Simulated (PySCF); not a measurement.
The vertical singlet excitations below were computed for one of the candidates. Theory: TDDFT CAM-B3LYP/def2-SVPD, vertical, gas phase, core orbitals frozen in the response in PySCF 2.14.0, density-fitted response routines. Geometries: GFN2-xTB, one conformer each.

```
state  ν̃ (cm⁻¹)       f     main configurations (H = HOMO, L = LUMO)
   S1      31470  0.0005                                    H→L (98%)
   S2      50270   0.160                     H-1→L (79%), H→L+1 (10%)
   S3      53750  0.0025                     H-3→L (60%), H-2→L (32%)
   S4      59530  0.0086                     H-2→L (65%), H-3→L (31%)
   S5      60460   0.184         H→L+1 (76%), H-1→L (11%), H→L+2 (9%)
   S6      62800  0.0006  H-1→L+1 (67%), H-1→L+2 (13%), H-1→L+3 (13%)
   S7      69300   0.023                     H→L+2 (83%), H→L+1 (10%)
   S8      72600   0.375      H→L+3 (44%), H-4→L (22%), H-1→L+5 (13%)
```

Orbital energies (eV): HOMO-3 -12.59, HOMO-2 -12.00, HOMO-1 -10.61, HOMO -9.67, LUMO -1.40, LUMO+1 0.89, LUMO+2 1.99.

Question: Which structure fits?
A. `C=NC#N`
B. `CC(C#C)C`
C. `C#CCCC`

Answer: A. Its S1, at 3.90 eV, is the lowest among the candidates; the nearest of the others has S1 at 6.70 eV. S1 is HOMO→LUMO (98%). Löwdin shares by element: HOMO nitrogen 68%, carbon 26%; LUMO carbon 47%, nitrogen 40%. At the same level the other candidates give, for their lowest levels:
- `C#CCCC`: 6.70 eV (f 0.000); 6.96 eV (f 0.003); 6.96 eV (f 0.000); 7.53 eV (f 0.040); 7.54 eV (f 0.033); T1 5.55 eV; HOMO -9.06, LUMO 1.34 eV
- `C#CC(C)C`: 6.70 eV (f 0.000); 6.96 eV (f 0.001); 6.96 eV (f 0.005); 7.57 eV (f 0.054); 7.59 eV (f 0.062); T1 5.56 eV; HOMO -9.10, LUMO 1.32 eV
Triplets come from the Tamm–Dancoff approximation.

Run times: 3 timed runs behind this (TDDFT CAM-B3LYP/def2-SVPD; inputs of 6 to 13 atoms) took 4.7 to 18 s of wall time each, on one thread (processor not recorded).
